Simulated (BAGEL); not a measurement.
# C3H6S (SMILES SC1CC1) at B3LYP/def2-SVP (density fitting with qzvpp-jkfit)

Aim: the energy change on altering one bond length of C3H6S at B3LYP/def2-SVP (density fitting with qzvpp-jkfit), from 2 runs. 

The calculation is run with BAGEL 1.2.2.

1 further run of the same task is left out (set aside as unsound or not needed).

## Step 1: Starting point

The species is C3H6S (10 atoms), meant as a singlet with charge 0. As SMILES, `SC1CC1`. Geometry: relaxed at GFN2-xTB. This is one conformer, not always the lowest.

Bond lengths: S1–C2 1.804 Å, C2–C3 1.495 Å, C2–C4 1.497 Å, C3–C4 1.497 Å, S1–H5 1.333 Å, C2–H6 1.081 Å, C3–H7 1.080 Å, C3–H8 1.079 Å, C4–H9 1.080 Å, C4–H10 1.079 Å. Some angles: S1–C2–C3 117.7°, S1–C2–C4 119.2°, C3–C2–C4 60.0°, C2–C3–C4 60.0°, C2–C4–C3 59.9°, S1–C2–H6 112.2°, C3–C2–H6 119.0°, C4–C2–H6 119.5°, C2–S1–H5 96.1°, C2–C3–H7 118.1°.

## Step 2: A single-point energy at B3LYP/def2-SVP (density fitting with qzvpp-jkfit)

input.json

```json
{ "bagel" : [

{
  "title" : "molecule",
  "basis" : "svp",
  "df_basis" : "qzvpp-jkfit",
  "angstrom" : "true",
  "geometry" : [
    { "atom" : "S", "xyz" : [      -0.892270,       0.436550,      -1.796800 ] },
    { "atom" : "C", "xyz" : [      -0.629610,      -0.018120,      -0.071010 ] },
    { "atom" : "C", "xyz" : [       0.436630,      -1.022680,       0.229160 ] },
    { "atom" : "C", "xyz" : [       0.630350,       0.410950,       0.613320 ] },
    { "atom" : "H", "xyz" : [      -1.155750,       1.722950,      -1.564750 ] },
    { "atom" : "H", "xyz" : [      -1.554790,      -0.051990,       0.487730 ] },
    { "atom" : "H", "xyz" : [       0.244570,      -1.751410,       1.002130 ] },
    { "atom" : "H", "xyz" : [       1.011260,      -1.405160,      -0.600470 ] },
    { "atom" : "H", "xyz" : [       0.570770,       0.684960,       1.656070 ] },
    { "atom" : "H", "xyz" : [       1.338840,       0.993940,       0.044620 ] }
  ]
},

{
  "title" : "ks",
  "xc_func" : "b3lyp"
},

{
  "title" : "print",
  "file" : "orbitals.molden",
  "orbitals" : "true"
}

]}
```

Launch:

```console
$ BAGEL_NUM_THREADS=1 BAGEL input.json > input.out
```

The program printed:

```text
* using 1 threads per process

  ===============================================================
  ===============================================================

  *** Geometry ***

  { "atom" : "S", "xyz" : [     -1.686146,      0.824960,     -3.395460 ] },
  { "atom" : "C", "xyz" : [     -1.189790,     -0.034242,     -0.134189 ] },
  { "atom" : "C", "xyz" : [      0.825111,     -1.932585,      0.433050 ] },
  { "atom" : "C", "xyz" : [      1.191189,      0.776583,      1.159007 ] },
  { "atom" : "H", "xyz" : [     -2.184051,      3.255904,     -2.956949 ] },
  { "atom" : "H", "xyz" : [     -2.938127,     -0.098247,      0.921676 ] },
  { "atom" : "H", "xyz" : [      0.462170,     -3.309685,      1.893751 ] },
  { "atom" : "H", "xyz" : [      1.911004,     -2.655368,     -1.134724 ] },
  { "atom" : "H", "xyz" : [      1.078599,      1.294387,      3.129519 ] },
  { "atom" : "H", "xyz" : [      2.530041,      1.878274,      0.084320 ] },

  Number of auxiliary basis functions:      461

  Since a DF basis is specified, we compute 2- and 3-index integrals:
    o Being stored without compression. Storage requirement is 0.030 GB

  Number of basis functions:       90
  Number of electrons      :       40

    * METHOD: MOLECULE                             0.18

  *** Kohn-Sham DFT ***

    * Removing 19962 points whose weight is below 1.00e-10
    * Grid points: 129098

  === Nuclear Repulsion ===
   157.3718507133

       - DIIS with orbital gradients will be used.

  === KS iteration (b3lyp / svp) ===
      0       -482.92591323          0.13167093           0.32
      1       -479.67213776          0.14247305           0.31
      2       -466.64078265          0.14302145           0.31
      3       -495.08217645          0.15769625           0.31
      4       -510.26399102          0.08574248           0.31
      5       -515.52326006          0.02405566           0.31
      6       -515.62771214          0.01962254           0.31
      7       -515.84651899          0.00874948           0.31
      8       -515.88106017          0.00382207           0.32
      9       -515.88907617          0.00130374           0.32
     10       -515.88986080          0.00021728           0.32
     11       -515.88988874          0.00005951           0.32
     12       -515.88989031          0.00001709           0.31
     13       -515.88989044          0.00000618           0.31
     14       -515.88989046          0.00000284           0.31
     15       -515.88989046          0.00000033           0.31
     16       -515.88989046          0.00000020           0.31
     17       -515.88989046          0.00000003           0.31
     18       -515.88989046          0.00000002           0.31
     19       -515.88989046          0.00000000           0.31
    * SCF iteration converged.

    * Permanent dipole moment:
           (   -0.065639,    -0.163776,    -0.541166) a.u.

    * METHOD: KS                                   6.94

    * METHOD: PRINT                                0.01

  ===============================================================
```

Run time: 7.5 s. Hardware: 1 thread of Arm Neoverse V2, shared host; peak memory 0.52 GiB.

## Step 3: The distorted shape at the same level

input.json

```json
{ "bagel" : [

{
  "title" : "molecule",
  "basis" : "svp",
  "df_basis" : "qzvpp-jkfit",
  "angstrom" : true,
  "geometry" : [
    { "atom" : "S", "xyz" : [   -1.179600,    0.627800,   -1.381964 ] },
    { "atom" : "C", "xyz" : [   -0.916940,    0.173130,    0.343826 ] },
    { "atom" : "C", "xyz" : [    0.149300,   -0.831430,    0.643996 ] },
    { "atom" : "C", "xyz" : [    0.343020,    0.602200,    1.028156 ] },
    { "atom" : "H", "xyz" : [   -1.443080,    1.914200,   -1.149914 ] },
    { "atom" : "H", "xyz" : [   -1.842120,    0.139260,    0.902566 ] },
    { "atom" : "H", "xyz" : [   -0.042760,   -1.560160,    1.416966 ] },
    { "atom" : "H", "xyz" : [    1.011260,   -1.405160,   -0.600470 ] },
    { "atom" : "H", "xyz" : [    0.283440,    0.876210,    2.070906 ] },
    { "atom" : "H", "xyz" : [    1.051510,    1.185190,    0.459456 ] }
  ]
},
{
  "title" : "ks",
  "xc_func" : "b3lyp"
},
{
  "title" : "print",
  "file" : "orbitals.molden",
  "orbitals" : true
}

]}
```

Launch:

```console
$ BAGEL_NUM_THREADS=1 BAGEL input.json > input.out
```

The program printed:

```text
* using 1 threads per process

  ===============================================================
  ===============================================================

  *** Geometry ***

  { "atom" : "S", "xyz" : [     -2.229121,      1.186370,     -2.611533 ] },
  { "atom" : "C", "xyz" : [     -1.732765,      0.327168,      0.649737 ] },
  { "atom" : "C", "xyz" : [      0.282136,     -1.571175,      1.216976 ] },
  { "atom" : "C", "xyz" : [      0.648214,      1.137993,      1.942933 ] },
  { "atom" : "H", "xyz" : [     -2.727026,      3.617314,     -2.173023 ] },
  { "atom" : "H", "xyz" : [     -3.481102,      0.263163,      1.705603 ] },
  { "atom" : "H", "xyz" : [     -0.080805,     -2.948275,      2.677678 ] },
  { "atom" : "H", "xyz" : [      1.911004,     -2.655368,     -1.134724 ] },
  { "atom" : "H", "xyz" : [      0.535624,      1.655797,      3.913445 ] },
  { "atom" : "H", "xyz" : [      1.987066,      2.239685,      0.868246 ] },

  Number of auxiliary basis functions:      461

  Since a DF basis is specified, we compute 2- and 3-index integrals:
    o Being stored without compression. Storage requirement is 0.030 GB

  Number of basis functions:       90
  Number of electrons      :       40

    * METHOD: MOLECULE                             0.20

  *** Kohn-Sham DFT ***

    * Removing 19420 points whose weight is below 1.00e-10
    * Grid points: 129640

  === Nuclear Repulsion ===
   155.5967135997

       - DIIS with orbital gradients will be used.

  === KS iteration (b3lyp / svp) ===
      0       -478.42887474          0.11316555           0.35
      1       -478.39798182          0.15486268           0.33
      2       -462.31634386          0.18463195           0.33
      3       -504.93366327          0.12983585           0.33
      4       -509.97340651          0.08524503           0.34
      5       -515.46684978          0.02553454           0.33
      6       -515.68365378          0.01471622           0.32
      7       -515.80984011          0.00364123           0.32
      8       -515.81486334          0.00198786           0.33
      9       -515.81692300          0.00027152           0.35
     10       -515.81695951          0.00008613           0.33
     11       -515.81696279          0.00002744           0.33
     12       -515.81696320          0.00001280           0.34
     13       -515.81696331          0.00000229           0.33
     14       -515.81696331          0.00000140           0.32
     15       -515.81696331          0.00000031           0.33
     16       -515.81696331          0.00000006           0.33
     17       -515.81696331          0.00000003           0.33
     18       -515.81696331          0.00000001           0.32
    * SCF iteration converged.

    * Permanent dipole moment:
           (    0.031785,    -0.285767,    -0.619435) a.u.

    * METHOD: KS                                   6.94

    * METHOD: PRINT                                0.01

  ===============================================================
```

It took 7.5 s on 1 thread of Arm Neoverse V2, shared host; peak memory 0.52 GiB.

## Step 4: Summary of results

Level: B3LYP/def2-SVP (density fitting with qzvpp-jkfit).

| quantity | value |
| --- | --- |
| first shape: total energy | -515.88989 Eh |
| first shape: dipole moment | 1.45 D |
| first shape: HOMO energy | -6.33 eV |
| first shape: LUMO energy | 1.00 eV |
| first shape: HOMO–LUMO gap | 7.32 eV |
| distorted shape: total energy | -515.81696 Eh |
| distorted shape: dipole moment | 1.74 D |
| distorted shape: HOMO energy | -6.35 eV |
| distorted shape: LUMO energy | -0.56 eV |
| distorted shape: HOMO–LUMO gap | 5.79 eV |
| energy change with the C3–H8 bond stretched from 1.079 to 1.619 Å | 1.984 eV |

In words: With the C3–H8 bond stretched from 1.079 to 1.619 Å the energy rises by 1.98 eV (46 kcal/mol). The first shape isn't relaxed at this level, so the change isn't measured from a minimum.
